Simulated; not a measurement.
Compare A (`N#CC1CC1`) with its isomer B (`CC1=NC=C1`).

Program: an electronic-structure code. Geometries: PBE0-D4/def2-TZVP. ΔE: electronic, gas phase. CCSD(T)/CBS is the MP2 limit (def2-TZVPP, def2-QZVPP) plus CCSD(T) − MP2 in def2-TZVPP, frozen cores. This one scheme is used for every species. DFT in def2-TZVPP. B3LYP here is the variant with VWN-RPA as its local correlation; programs differ in this.

(1) Which isomer does CCSD(T)/CBS put lower? Give the gap. (An estimate is asked.)

(2) Give E(B) − E(A) in kJ/mol with B3LYP, BLYP-D4, B3LYP-D4, CCSD(T)/def2-TZVPP, MP2/def2-TZVPP, HF/def2-TZVPP, PBE0-D4. (Best estimate.)

(3) Does the order hold for the free energy at 298.15 K (harmonic terms from PBE0-D4)? (An estimate is asked.)

Largest T1 diagnostic: 0.019.

Answers

(1) The program gave: A, by 216.9 kJ/mol.

(2) The calculation gave: B3LYP 226.6, BLYP-D4 216.8, B3LYP-D4 225.9, CCSD(T)/def2-TZVPP 223.5, MP2/def2-TZVPP 247.9, HF/def2-TZVPP 254.3, PBE0-D4 224.5. None reverses the order clearly.

(3) Computed: Yes: G(B) − G(A) = +209.7 kJ/mol.

From r2SCAN to r2SCAN0 (25 % exact exchange), in def2-TZVPP and without D4, E(B) − E(A) moves by +5.6 kJ/mol. In def2-TZVPP, CCSD(T) changes the Hartree–Fock value by −30.8 kJ/mol (the triples alone add −8.7 kJ/mol) and MP2 changes it by −6.4 kJ/mol.

Wall-clock times of runs on species here (10 atoms): BLYP-D4/def2-TZVPP single point (2 runs), 1.1 to 2.5 s each; PBE0-D4/def2-TZVP vibrational analysis (2 runs), 76 s to 2.9 min each. They ran on 2 to 4 threads of Arm Neoverse V1 or Arm Neoverse V2. The hosts were shared with other jobs. The program was a development build.
